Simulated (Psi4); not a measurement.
Complex: HCl (SMILES Cl) (first 2 atoms) with HCl (SMILES Cl); geometry from B3LYP-D3(BJ)/def2-TZVP, rigid monomers moved along the line of their centres of mass till Cl1···H4 is 3.48 Å.
(charge 0, multiplicity 1):
```xyz
4

Cl     0.162     0.470     0.070
H     -0.610    -0.446    -0.393
Cl    -0.912    -1.364     4.311
H     -0.493    -0.718     3.278
```

These are SAPT0/jun-cc-pV(D+d)Z (Psi4 1.11) values and carry that method's errors.

Task: Which attractive term is largest, and how does the interaction split up?

Result: electrostatics -0.71, exchange 0.14, induction -0.08, dispersion -0.19, total -0.83 kcal/mol; the largest attraction is electrostatics.
